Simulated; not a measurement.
# C2H3ClF2: geometry at several levels, part 2 of 2

The task, for C2H3ClF2: geometry at several levels.

Gaussian bases. Earlier steps stand in the parts before.

## Step 4: Relaxation, B3LYP-D4/def2-TZVPP

Contents of input.yaml:

```yaml
crystal:
  periodic: [false, false, false]
  atoms:
    - { symbol: Cl, position_ang: [-1.3305887, 2.25004136, -0.98308629] }
    - { symbol: F, position_ang: [1.31138785, -2.43230621, 1.20018742] }
    - { symbol: C, position_ang: [1.4725515, -1.55497048, 0.20537267] }
    - { symbol: C, position_ang: [0.62296618, -0.54546779, -0.03516689] }
    - { symbol: F, position_ang: [-0.47704195, -0.33042835, 0.7225053] }
    - { symbol: H, position_ang: [-1.3480699, 1.31405526, -0.07773742] }
    - { symbol: H, position_ang: [2.36516191, -1.71498493, -0.4202392] }
    - { symbol: H, position_ang: [0.75417311, 0.17700115, -0.8546856] }
basis:
  gaussian: { orbitals: def2-TZVPP }
hamiltonian:
  xc: { name: B3LYP }
  dispersion: d4
relax:
  f_tol: 0.002
  max_steps: 150
```

Run with:

```sh
> dft run input.yaml --threads 4 --pin off --max-ram 10240MiB --backend cpu --events-out ev --progress --plain --runs-dir out
```

The log of the run:

```text
Warning: RAYON_NUM_THREADS=4 ignored (pool sized by the plan → 4); use --threads N
The last accepted step is kept in <dir> (removed where the run ends without a failure and the disk answers)
Engine: dft, x86_64-unknown-linux-gnu
Functional definition: B3LYP
  parameter a0 = 0.2
  parameter ax = 0.72
  parameter ac = 0.81
  exchange = (1 - a0 - ax)*slater_x + ax*b88_x + a0*exact_x
  correlation = (1 - ac)*vwn_rpa_c + ac*lyp_c
1162 factors; their error is unknown
mean field evaluation 1: about -20079.6583 eV, gradient 3.7e1 eV
mean field evaluation 2: about -20080.1684 eV, gradient 3.3e1 eV
mean field evaluation 4: about -20082.3719 eV, gradient 1.4e0 eV
mean field evaluation 8: about -20082.3738 eV, gradient 4.6e-2 eV
mean field evaluation 16: about -20082.4117 eV, gradient 6.8e-4 eV
mean field -20082.41166641 eV, -738.0150163932 hartree, gradient 4.7e-5 eV, S^2 0.000000; 0 other end points of the search recorded, 0 dependent functions left out
the calculation of the forces begins
reference -20082.41191256 eV, -738.0150254390 hartree; 25, 25 occupied and 183, 183 virtual orbitals, 1162 factors
relax step   1: F+E_penalty+E_count = -20082.58634744 eV  Δ(F+E_penalty+E_count) = +0.000e0 eV  max|allowed force component| = 8.239e-1 eV/Å  Δτ_max = 0.0000 Å  (29 SCF iters, accepted)
these checks for a lower state are left out or cut short: starts, cluster_reference, orbital_swaps, neighbouring_geometries, increment
1162 factors; their error is unknown
mean field -20082.45337270 eV, -738.0165490711 hartree, gradient 1.2e-5 eV, S^2 0.000000; 0 other end points of the search recorded, 0 dependent functions left out
the calculation of the forces begins
reference -20082.45362151 eV, -738.0165582147 hartree; 25, 25 occupied and 183, 183 virtual orbitals, 1162 factors
relax step   2: F+E_penalty+E_count = -20082.62101897 eV  Δ(F+E_penalty+E_count) = -3.467e-2 eV  max|allowed force component| = 4.002e-1 eV/Å  Δτ_max = 0.1912 Å  (32 SCF iters, accepted)
these checks for a lower state are left out or cut short: starts, cluster_reference, orbital_swaps, neighbouring_geometries, increment
1162 factors; their error is unknown
mean field evaluation 32: about -20082.4491 eV, gradient 1.2e-5 eV
mean field -20082.44913912 eV, -738.0163934897 hartree, gradient 1.2e-5 eV, S^2 0.000000; 0 other end points of the search recorded, 0 dependent functions left out
the calculation of the forces begins
reference -20082.44938553 eV, -738.0164025450 hartree; 25, 25 occupied and 183, 183 virtual orbitals, 1162 factors
relax step   3: F+E_penalty+E_count = -20082.61910700 eV  Δ(F+E_penalty+E_count) = +1.912e-3 eV  max|allowed force component| = 5.187e-1 eV/Å  Δτ_max = 0.1024 Å  (31 SCF iters, rejected (line search))
these checks for a lower state are left out or cut short: starts, cluster_reference, orbital_swaps, neighbouring_geometries, increment
1162 factors; their error is unknown
mean field -20082.46164601 eV, -738.0168531096 hartree, gradient 1.1e-5 eV, S^2 0.000000; 0 other end points of the search recorded, 0 dependent functions left out
the calculation of the forces begins
reference -20082.46189436 eV, -738.0168622361 hartree; 25, 25 occupied and 183, 183 virtual orbitals, 1162 factors
relax step   4: F+E_penalty+E_count = -20082.62905560 eV  Δ(F+E_penalty+E_count) = -8.037e-3 eV  max|allowed force component| = 1.255e-1 eV/Å  Δτ_max = 0.0457 Å  (33 SCF iters, accepted)
these checks for a lower state are left out or cut short: starts, cluster_reference, orbital_swaps, neighbouring_geometries, increment
1162 factors; their error is unknown
mean field -20082.46176976 eV, -738.0168576573 hartree, gradient 1.1e-5 eV, S^2 0.000000; 0 other end points of the search recorded, 0 dependent functions left out
the calculation of the forces begins
reference -20082.46201748 eV, -738.0168667608 hartree; 25, 25 occupied and 183, 183 virtual orbitals, 1162 factors
relax step   5: F+E_penalty+E_count = -20082.62998880 eV  Δ(F+E_penalty+E_count) = -9.332e-4 eV  max|allowed force component| = 4.458e-2 eV/Å  Δτ_max = 0.0219 Å  (31 SCF iters, accepted)
these checks for a lower state are left out or cut short: starts, cluster_reference, orbital_swaps, neighbouring_geometries, increment
1162 factors; their error is unknown
mean field -20082.46165393 eV, -738.0168534004 hartree, gradient 1.1e-5 eV, S^2 0.000000; 0 other end points of the search recorded, 0 dependent functions left out
the calculation of the forces begins
reference -20082.46190156 eV, -738.0168625008 hartree; 25, 25 occupied and 183, 183 virtual orbitals, 1162 factors
relax step   6: F+E_penalty+E_count = -20082.63008919 eV  Δ(F+E_penalty+E_count) = -1.004e-4 eV  max|allowed force component| = 2.257e-2 eV/Å  Δτ_max = 0.0056 Å  (33 SCF iters, accepted)
these checks for a lower state are left out or cut short: starts, cluster_reference, orbital_swaps, neighbouring_geometries, increment
1162 factors; their error is unknown
mean field -20082.46170827 eV, -738.0168553976 hartree, gradient 1.1e-5 eV, S^2 0.000000; 0 other end points of the search recorded, 0 dependent functions left out
the calculation of the forces begins
reference -20082.46195598 eV, -738.0168645005 hartree; 25, 25 occupied and 183, 183 virtual orbitals, 1162 factors
relax step   7: F+E_penalty+E_count = -20082.63014467 eV  Δ(F+E_penalty+E_count) = -5.548e-5 eV  max|allowed force component| = 4.012e-3 eV/Å  Δτ_max = 0.0039 Å  (33 SCF iters, accepted)
these checks for a lower state are left out or cut short: starts, cluster_reference, orbital_swaps, neighbouring_geometries, increment
1162 factors; their error is unknown
mean field evaluation 64: about -20082.4615 eV, gradient 4.3e-1 eV
mean field -20082.46168712 eV, -738.0168546201 hartree, gradient 1.1e-5 eV, S^2 0.000000; 0 other end points of the search recorded, 0 dependent functions left out
the calculation of the forces begins
reference -20082.46193482 eV, -738.0168637229 hartree; 25, 25 occupied and 183, 183 virtual orbitals, 1162 factors
relax step   8: F+E_penalty+E_count = -20082.63014806 eV  Δ(F+E_penalty+E_count) = -3.388e-6 eV  max|allowed force component| = 3.600e-3 eV/Å  Δτ_max = 0.0017 Å  (33 SCF iters, accepted)
these checks for a lower state are left out or cut short: starts, cluster_reference, orbital_swaps, neighbouring_geometries, increment
1162 factors; their error is unknown
mean field -20082.46166686 eV, -738.0168538756 hartree, gradient 1.1e-5 eV, S^2 0.000000; 0 other end points of the search recorded, 0 dependent functions left out
the calculation of the forces begins
reference -20082.46191455 eV, -738.0168629781 hartree; 25, 25 occupied and 183, 183 virtual orbitals, 1162 factors
relax step   9: F+E_penalty+E_count = -20082.63014906 eV  Δ(F+E_penalty+E_count) = -9.981e-7 eV  max|allowed force component| = 6.630e-4 eV/Å  Δτ_max = 0.0013 Å  (32 SCF iters, accepted)
these checks for a lower state are left out or cut short: starts, cluster_reference, orbital_swaps, neighbouring_geometries, increment
1162 factors; their error is unknown
mean field -20082.46160578 eV, -738.0168516310 hartree, gradient 1.1e-5 eV, S^2 0.000000; 0 other end points of the search recorded, 0 dependent functions left out
the calculation of the forces begins
reference -20082.46185344 eV, -738.0168607324 hartree; 25, 25 occupied and 183, 183 virtual orbitals, 1162 factors
relax step  10: F+E_penalty+E_count = -20082.63014990 eV  Δ(F+E_penalty+E_count) = -8.442e-7 eV  max|allowed force component| = 1.507e-3 eV/Å  Δτ_max = 0.0031 Å  (33 SCF iters, accepted)
1162 factors; their error is unknown
mean field evaluation 96: about -20082.4614 eV, gradient 4.4e-1 eV
mean field -20082.46160578 eV, -738.0168516310 hartree, gradient 1.1e-5 eV, S^2 0.000000; 1 other end points of the search recorded, 0 dependent functions left out
the calculation of the forces begins
reference -20082.46185344 eV, -738.0168607324 hartree; 25, 25 occupied and 183, 183 virtual orbitals, 1162 factors
Total energy: -20082.63039757 eV, -738.0230546147 hartree
Atom 0 at    -1.470508     2.334098    -0.947983 Å, force    -0.000047    -0.000107     0.000101 eV/Å
Atom 1 at     1.281338    -2.425763     1.217306 Å, force    -0.000056     0.000411    -0.000345 eV/Å
Atom 2 at     1.495310    -1.577822     0.205072 Å, force    -0.000440     0.000521    -0.000345 eV/Å
Atom 3 at     0.686380    -0.569845    -0.062548 Å, force     0.001507    -0.001255     0.000077 eV/Å
Atom 4 at    -0.417787    -0.327405     0.673568 Å, force    -0.000042     0.000068     0.000043 eV/Å
Atom 5 at    -1.426633     1.388357    -0.079903 Å, force     0.000004     0.000162    -0.000217 eV/Å
Atom 6 at     2.381901    -1.783509    -0.375306 Å, force    -0.000494     0.000129     0.000331 eV/Å
Atom 7 at     0.840540     0.124829    -0.873057 Å, force    -0.000432     0.000071     0.000355 eV/Å
Dipole moment:     0.338605    -0.111412    -0.192575 e Å
```

It took 21 s on 4 threads of Intel Xeon Platinum 8488C (Sapphire Rapids), shared host; peak memory 0.49 GiB.

Step by step:

```csv
step,E - E(step 1) (eV),largest force component (eV/Å)
1,0.0000,0.8239
2,-0.0347,0.4002
3,-0.0328,0.5187
4,-0.0427,0.1255
5,-0.0436,0.0446
6,-0.0437,0.0226
7,-0.0438,0.0040
8,-0.0438,0.0036
9,-0.0438,0.0007
10,-0.0438,0.0015
```

Step 1 is the start. Step 3 was tried and not accepted.

Before: Bond lengths: F2–C3 1.336 Å, C3–C4 1.341 Å, C4–F5 1.353 Å, Cl1–H6 1.302 Å, C3–H7 1.102 Å, C4–H8 1.100 Å. Angles: F2–C3–C4 123.5°, F2–C3–H7 115.2°, C4–C3–H7 121.4°, C3–C4–F5 122.3°, C3–C4–H8 123.5°, F5–C4–H8 114.2°.

After: Bond lengths: F2–C3 1.338 Å, C3–C4 1.320 Å, C4–F5 1.349 Å, Cl1–H6 1.284 Å, C3–H7 1.079 Å, C4–H8 1.079 Å. Angles: F2–C3–C4 122.6°, F2–C3–H7 114.7°, C4–C3–H7 122.7°, C3–C4–F5 121.9°, C3–C4–H8 123.8°, F5–C4–H8 114.3°.

## Step 5: Geometries side by side

| level | F2–C3 (Å) | C3–C4 (Å) | C4–F5 (Å) | rotational constants (MHz) | dipole (D) | CPU time |
| --- | --- | --- | --- | --- | --- | --- |
| r2SCAN-D4/def2-TZVPP | 1.3357 | 1.3224 | 1.3484 | 18783, 962.52, 915.61 | 1.84 | 61 s |
| B3LYP-D4/def2-TZVPP | 1.3377 | 1.3199 | 1.3490 | 19112, 941.31, 897.13 | 1.95 | 70 s |

Constants are for the commonest isotopes at the equilibrium geometry; times are CPU times of the relaxations.

## Step 6: Summary of results

What follows sums up all 2 parts.

```
                    quantity    value
F2–C3 at B3LYP-D4/def2-TZVPP  1.338 Å
C3–C4 at B3LYP-D4/def2-TZVPP  1.320 Å
C4–F5 at B3LYP-D4/def2-TZVPP  1.349 Å
```

What this shows: The F2–C3 distance agrees within 0.002 Å over the levels.
